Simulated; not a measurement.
# Band gap of fcc Pd at several levels of theory

No measured value is used here.

```
level (code)            value (eV)  cell (Å³/atom)
----------------------  ----------  --------------
LDA+SOC              0.00           14.72
PBE+SOC              0.00           14.72
revPBE               0.00           15.64
PBE-D3(BJ)           0.00           14.72
PBE-D4               0.00           14.91
PBEsol-D3(BJ)        0.00           14.07
r²SCAN-D4            0.00           14.80
r²SCAN+rVV10         0.00           14.72
HSE06                0.00           14.72
PBE0                 0.00           14.72
r²SCAN0              0.00           14.77
Hartree–Fock          [?]           29.01
```

Complete the blanks.


- Hartree–Fock, value (eV): 5.22

Computed values are for a static lattice. Levels without +SOC have no spin–orbit coupling; where heavier elements are present it shifts gaps, mostly down, and can invert bands. A gap of zero means that the bands touch or overlap; how far they overlap is not shown. The crystal itself was run without spin with revPBE, PBE-D3(BJ), PBE-D4, PBEsol-D3(BJ), r²SCAN-D4, r²SCAN+rVV10, HSE06, PBE0, r²SCAN0, Hartree–Fock; a magnetic state was not tried in these runs. HSE06, PBE0: the run warned that the count of filled bands differs between k points. Hartree–Fock: the cell has nearly twice the measured volume, as this level hardly binds the metal, and the gap is that of this expanded crystal, not of palladium at its measured cell. Values are at the level's own relaxed cell; LDA+SOC at the measured cell; PBE+SOC at the measured cell; HSE06 at the measured cell; PBE0 at the measured cell. Cutoffs and k meshes differ between the levels. The program's density-functional and Hartree–Fock values are scalar-relativistic unless marked +SOC, with PAW data made under PBE.
